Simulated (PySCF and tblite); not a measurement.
Values are calculated unless marked as measured or tabulated.
C₃H₆O₂, numbered as in [CH3:1][CH2:2][C:3](=[O:4])[OH:5].

The ensemble was built from 90 distance-geometry starts (ETKDG, MMFF94s, GFN2-xTB) and rests on GFN2-xTB geometries. Energies: B3LYP-D3(BJ)/def2-SVP (IEF-PCM, chloroform), with GFN2-xTB thermal terms (modes under about 100 cm⁻¹ blended into free rotors). Symmetry numbers and mirror images are counted. Conformers within 3 kcal/mol (GFN2-xTB free energy) were kept, 10 at most. Couplings: B3LYP/pcJ-1 (gas phase; spin-dipole term only for pairs with B, N, F, Si or P). Couplings are for ¹³C, ¹H, ¹⁷O. Programs: PySCF with density fitting and tblite.

Torsions listed: C1–C2–C3–O5, O4–C3–O5–H5. Of a mirror pair one member is shown.

| conformer | shape | weight % |
| --- | --- | --- |
| 1 | 180°, 0° | 89.0 |
| 2 | 79°, 1° | 11.0 |

Problem. Give the couplings in each conformer and the averages at 298.15 K (pairs that fast motion interchanges averaged).

Solution. 
```tsv
coupling	pairs	1	2	average (Hz)
¹J(C1,C2)	1	36.6	30.9	36.0
³J(C1,O4)	1	-1.2	-0.4	-1.1
³J(C1,O5)	1	-2.4	0.4	-2.1
¹J(C1,H1)	3	134.5	135.3	134.6
²J(C1,H2)	2	-3.3	-4.8	-3.4
⁴J(C1,H5)	1	1.7	-0.4	1.5
¹J(C2,C3)	1	58.7	60.5	58.9
²J(C2,O4)	1	-1.4	-2.2	-1.5
²J(C2,O5)	1	-19.8	-20.6	-19.9
²J(H1,C2)	3	-3.9	-3.6	-3.9
¹J(C2,H2)	2	134.1	138.9	134.6
³J(C2,H5)	1	7.3	7.5	7.3
¹J(C3,O4)	1	29.8	30.2	29.9
¹J(C3,O5)	1	33.8	34.0	33.8
³J(H1,C3)	3	6.0	5.9	6.0
²J(H2,C3)	2	-7.2	-5.6	-7.0
²J(C3,H5)	1	-5.4	-5.5	-5.4
³J(H2,O4)	2	-1.2	-1.3	-1.2
³J(O4,H5)	1	1.6	1.6	1.6
³J(H2,O5)	2	0.3	-3.7	-0.1
¹J(O5,H5)	1	-77.8	-78.2	-77.8
²J(H1,H1)	3	-13.6	-13.5	-13.6
³J(H1,H2)	6	7.9	8.4	7.9
²J(H2,H2)	1	-19.4	-10.7	-18.4
```


Conformer gaps in def2-SVP on xTB geometries can be 2 kcal/mol too large for S=O, P=O and other polar bonds.

The run behind this (11 atoms in its input) took 45 s of wall time on one thread of Intel Xeon 6975P-C. The host was shared, so the time is rough.
